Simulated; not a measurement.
Species: sum formula Si2NH4Cl3 (charge 0, singlet). 
Structure (B3LYP-D3(BJ)/def2-TZVP minimum search):
```
N
H 1 1.0116
Si 1 1.6901 2 115.35
Si 1 1.7482 2 114.91 3 -179.64
H 4 1.4779 1 111.23 2 120.06
H 4 1.4780 5 108.80 1 -122.99
H 4 1.4794 5 109.94 6 -120.37
Cl 3 2.0434 1 107.38 2 178.47
Cl 3 2.0467 1 111.99 2 58.31
Cl 3 2.0471 1 112.26 2 -61.51
```


Wanted: enthalpy of formation at 298 K (from the atomisation energy, B3LYP-D3(BJ)/def2-TZVP harmonic zero-point and thermal terms from the program, and the atoms' enthalpies of formation in the G2/97 table, which holds older values for B and Si; no spin-orbit terms, and no core term in the frozen-core levels), in kcal/mol. Cores are frozen in the correlated levels unless marked. Open shells are spin-unrestricted. No spin-orbit coupling. No relativistic terms. The coupled-cluster limit lacks core correlation, which all-electron functionals hold. Basis-set limits of correlation are two-point, X^-3; Hartree-Fock from the larger set.

| level | program | enthalpy of formation at 298 K (kcal/mol) |
|---|---|---|
| HF/6-31G | unnamed code | 220.2 |
| B3LYP-D3(BJ)/def2-TZVPD | unnamed code + dftd3 | -143.8 |
| BHLYP/def2-TZVPD | unnamed code | -115.8 |
| r2SCAN0-D4/def2-TZVPD | unnamed code + dftd4 | -140.3 |
| LC-wPBE-D3(BJ)/def2-TZVPD | unnamed code + dftd3 | -147.0 |
| B2GP-PLYP/def2-TZVPD | unnamed code | -133.5 |
| PBE-QIDH/def2-TZVPD | unnamed code | -141.9 |

Predict the CCSD(T)/CBS(aug-cc-pV(T+d)Z,aug-cc-pV(Q+d)Z) result.

-155.5 kcal/mol, so PBE-QIDH/def2-TZVPD differs from it by 13.6 kcal/mol.
